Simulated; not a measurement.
Job for the program: R-CAM-B3LYP/def2-TZVPPD on SiH4 (SMILES [SiH4]) with ghost functions. Files ending in .json are basis or fitting sets from the Basis Set Exchange.

Input:
```yaml
crystal:
  periodic: [false, false, false]
  atoms:
    - {symbol: Si, position_ang: [0.00474387, -0.08228078, 0.19729922]}
    - {symbol: H, position_ang: [0.31397630, -0.62958426, -1.14309886]}
    - {symbol: H, position_ang: [-1.42185911, 0.30733567, 0.25608056]}
    - {symbol: H, position_ang: [0.85178177, 1.10246107, 0.45833281]}
    - {symbol: H, position_ang: [0.27391406, -1.11349795, 1.22468440]}
basis:
  gaussian:
    orbitals: def2-TZVPPD.json
    ghost_atoms:
      - {symbol: As, position_ang: [0.11189571, 0.43854634, 4.17743292]}
      - {symbol: H, position_ang: [-0.62621985, 1.02907280, 5.37513152]}
      - {symbol: H, position_ang: [-0.72314903, -0.83614245, 4.22043936]}
      - {symbol: H, position_ang: [-0.85033237, 1.09680387, 3.19389335]}
hamiltonian:
  xc: {name: CAM-B3LYP}
scf: {lower_state_search: off}
```

The head of its log:

```
Functional definition: CAM-B3LYP
[...]
these checks for a lower state are left out or cut short: stability, starts, cluster_reference, orbital_swaps, neighbouring_geometries, increment
integrals: 0.17 GiB planned
1106 factors; their error is unknown
integrals: 0.20 GiB planned
326 factors; integrals over basis functions are off by at most 3.6e-5 eV
mean field: 1.18 GiB planned
mean field evaluation 1: about -7942.6191 eV, gradient 6.5e0 eV
mean field evaluation 2: about -7942.7527 eV, gradient 2.1e0 eV
```

Problem. Give the final energy of this run.

Solution. -291.8915 hartree.
